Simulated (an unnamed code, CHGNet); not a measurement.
**2H WSe₂: enthalpy of formation by level of theory**

No measured value is used here.

```
level (code)     value (eV/atom)
---------------  ---------------
CHGNet-r²SCAN             -0.608
LDA (unnamed code)              -0.607
PBE (unnamed code)                   ?
PBEsol (unnamed code)           -0.595
r²SCAN (unnamed code)           -0.612
HSE06 (unnamed code)                 ?
```

### Question
Some entries are withheld; supply them.

### Answer

- PBE (unnamed code), value (eV/atom): -0.561
- HSE06 (unnamed code), value (eV/atom): -0.637

Density-functional levels without +SOC have no spin–orbit coupling, which shifts binding energies of heavy elements. LDA: LDA has no dispersion term either, though it tends to give short spacings of layers, chains or molecules. PBE, r²SCAN, HSE06: for a layered or molecular solid the relaxed cell lies over 5 % above the published volume, where the minimum can be shallow. PBE, r²SCAN, HSE06: an element that serves as reference has a cell well above its measured volume. PBE, PBEsol, r²SCAN, HSE06: the cell comes from a level without a dispersion term, which matters for the spacing of layers, chains or molecules. Each level is taken at its own relaxed cell. Cutoffs and k meshes differ between the levels. The unnamed code's density-functional and Hartree–Fock values are scalar-relativistic unless marked +SOC, with PAW data made under PBE.

Machine-learned potentials (CHGNet-r²SCAN) are trained on DFT data: a solid inside that data is no test of them.
